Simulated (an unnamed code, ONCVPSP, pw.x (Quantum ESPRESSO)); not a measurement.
## From atom to crystal: ONCV potential for radium (Ra)

| Property | Result |
| --- | --- |
| Element | Ra |
| Generator | ONCVPSP 4.0.1 |
| Type | optimised norm-conserving Vanderbilt (ONCV) |
| Functional | PBE |
| Relativity | scalar-relativistic |
| Frozen core | [Xe] 4f14 5d10 6s2 |
| Valence charge | 8 |
| Reference configuration | 6p6 7s2 |
| Partial waves | 7s: rc 4.00 bohr, ncon 4, nbas 7, qcut 1.5 1/bohr, 2 projectors, debl 3.2 Ha; 6p: rc 2.70 bohr, ncon 3, nbas 6, qcut 2.7 1/bohr, 2 projectors, debl 0.7 Ha; d scattering state at 0.14 Ha: rc 3.20 bohr, ncon 3, nbas 7, qcut 2.8 1/bohr, 2 projectors, debl 2.9 Ha |
| Local potential | polynomial inside 1.95 bohr (lpopt 4, dvloc0 4 Ha) |
| Core correction | none |

In the d channel the program set the typed energies aside and used 0.050, 2.950 Ha.

Atomic tests: cutoffs needed: 3.5 Ha and 5.6 Ha (the cutoffs (Ha) at which the residual kinetic energy of the hardest occupied pseudo-wave falls to 1 and 0.1 mHa per electron) The cutoffs count occupied waves only; projector 2 of the s channel, the hardest unoccupied one, needs 11 Ha at the loose tolerance.; ghost test: no bound ghost flagged; GHOST(+) flagged for s at 65.4 eV; largest excitation error: +27 meV (all-electron minus pseudo) for 6p6 7s0, out of 4 test configurations.

Crystal test: fcc Ra in pw.x 7.5, no spin, 9³ k-points, Fermi–Dirac smearing 0.01 Ry, cutoffs 35/140 Ry. The reference is all-electron LAPW (unnamed code) with the same functional, mesh and smearing; V0 and B0 come from Birch–Murnaghan fits to the pressures at five volumes. Errors are pseudo minus all-electron; Δ is the rms difference of the E(V) curves that follow from these fits, minima aligned, over ±6 % about the mean V0. Mesh and smearing are coarse, so the numbers serve the comparison and aren't converged zero-temperature values; the lattice is a test structure that the element need not adopt.

| V (Å³/atom) | P all-electron (GPa) | P pseudo (GPa) |
| --- | --- | --- |
| 64.820 | 0.85 | 0.88 |
| 66.526 | 0.60 | 0.63 |
| 68.232 | 0.38 | 0.40 |
| 69.938 | 0.19 | 0.20 |
| 71.644 | 0.01 | 0.02 |

The all-electron pressure does not pass through zero within these volumes, so pressures are compared.

Pseudopotential: mean pressure error (GPa): +0.02.

**Question.** At the middle volume, how do free energy and pressure move when the wave cutoff is lowered (ecutrho kept at four times it)?

**Answer.**

| cutoff (Ry) | shift of F (meV/atom) | shift of P (GPa) |
| --- | --- | --- |
| 16 | +6.7 | +0.01 |
| 21 | +3.2 | -0.01 |
| 28 | +2.1 | -0.00 |

Input at the middle volume:

```
&control
  calculation='scf', prefix='x', pseudo_dir='./', outdir='./tmp', tstress=.true., disk_io='none'
/
&system
  ibrav=0, nat=1, ntyp=1, ecutwfc=35, ecutrho=140, nbnd=11,
  occupations='smearing', smearing='fd', degauss=0.01
/
&electrons
  conv_thr=1e-09, mixing_beta=0.4, electron_maxstep=70
/
ATOMIC_SPECIES
Ra 1.0 Ra.UPF
CELL_PARAMETERS angstrom
  0.00000000 3.24329188 3.24329188
  3.24329188 0.00000000 3.24329188
  3.24329188 3.24329188 0.00000000
ATOMIC_POSITIONS crystal
Ra 0.0000 0.0000 0.0000
K_POINTS automatic
9 9 9 0 0 0
```

```bash
pw.x < Ra.scf.in > Ra.scf.out
```

Lines of the output:

```
Message from routine setup:
     using ibrav=0 with symmetry is DISCOURAGED, use correct ibrav instead
     lattice parameter (alat)  =       8.6676  a.u.
     unit-cell volume          =     460.4524 (a.u.)^3
     number of electrons       =         8.00
     number of Kohn-Sham states=           11
     kinetic-energy cutoff     =      35.0000  Ry
     charge density cutoff     =     140.0000  Ry
     scf convergence threshold =      1.0E-09
     Exchange-correlation= PBE
     number of k points=    35  Fermi-Dirac smearing, width (Ry)=  0.0100
     iteration #  1     ecut=    35.00 Ry     beta= 0.40
     c_bands:  1 eigenvalues not converged
     c_bands:  1 eigenvalues not converged
     total energy              =     -28.48490906 Ry
     estimated scf accuracy    <       0.00062762 Ry
     iteration #  2     ecut=    35.00 Ry     beta= 0.40
     total energy              =     -28.48494249 Ry
     estimated scf accuracy    <       0.00017078 Ry
     iteration #  3     ecut=    35.00 Ry     beta= 0.40
     total energy              =     -28.48496389 Ry
     estimated scf accuracy    <       0.00000778 Ry
     iteration #  4     ecut=    35.00 Ry     beta= 0.40
     total energy              =     -28.48496471 Ry
     estimated scf accuracy    <       0.00000014 Ry
     iteration #  5     ecut=    35.00 Ry     beta= 0.40
     total energy              =     -28.48496476 Ry
     estimated scf accuracy    <       0.00000006 Ry
     iteration #  6     ecut=    35.00 Ry     beta= 0.40
     the Fermi energy is     5.4459 ev
!    total energy              =     -28.48496476 Ry
     estimated scf accuracy    <          6.3E-10 Ry
     smearing contrib. (-TS)   =      -0.00586980 Ry
     The total energy is F=E-TS. E is the sum of the following terms:
     one-electron contribution =      -3.20735639 Ry
     hartree contribution      =       3.45178750 Ry
     xc contribution           =      -4.78533370 Ry
     ewald contribution        =     -23.93819237 Ry
     convergence has been achieved in   6 iterations
          total   stress  (Ry/bohr**3)                   (kbar)     P=        4.03
     Message from routine punch:
     Nothing written, as per user request (disk_io='none')
```

The run at the middle volume (35 k-points, 6 iterations) took about 7.2 s on one core of a shared host (Intel(R) Xeon(R) Platinum 8488C, 192 threads, 744 GiB, load 85).
